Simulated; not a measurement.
**How far each method lies from UCCSDT(Q) for F–GaH–Ga, triplet**

Geometry: displaced at random from a stationary point.

```yaml
atoms:
  - { symbol: F, position_ang: [0.1107, -1.0857, 1.9144] }
  - { symbol: Ga, position_ang: [-0.0542, 0.3937, 0.9508] }
  - { symbol: Ga, position_ang: [0.0225, -0.1226, -1.4964] }
  - { symbol: H, position_ang: [0.1056, 1.7077, 1.6589] }
```

Basis cc-pVDZ. Only valence electrons are correlated (noble-gas cores and the filled d shells of p-block atoms frozen), which leaves 14 electrons in 44 orbitals. R marks a restricted (for open shells ROHF) determinant, U an unrestricted one. No spin–orbit coupling is included, and no scalar relativity.

Full CI isn't at hand for all of this; UCCSDT(Q) serves as the reference, and is uncertain by the last step of the cluster series or more.

```
UHF ⟨S²⟩                          : 2.020
T1 diagnostic (RCCSD)             : 0.0293
largest doubles amplitude (RCCSD) : 0.074
T1 diagnostic (UCCSD)             : 0.0230
```

Q: From what is known of these methods and the diagnostics, rank them by the size of their error in total energy against UCCSDT(Q) in cc-pVDZ, smallest first (an estimate: the text doesn't fix the numbers).
A. UCCSD(T)
B. UHF
C. UCCSDT
D. UCCSD
E. UMP2

A: C (0.73 mEh), A (1.86 mEh), D (8.34 mEh), E (31.76 mEh), B (310.06 mEh).

All errors are against UCCSDT(Q) in cc-pVDZ. Within each family the higher level lies nearer, as is usual though not guaranteed.

Timing: 118 timed runs behind this (inputs of 4 atoms; 1 unconverged or failed) lasted 2.2 s to 4.1 min of wall time each (median 15 s), on one thread of Intel Xeon at 2.6 GHz. For example: CCSD(T)/cc-pVDZ (13 runs), 11 s to 1.8 min each; CCSDT(Q)/cc-pVDZ (14 runs), 23 s to 4.1 min each. This isn't a like-for-like benchmark. The hosts were shared, and the program was a development build.
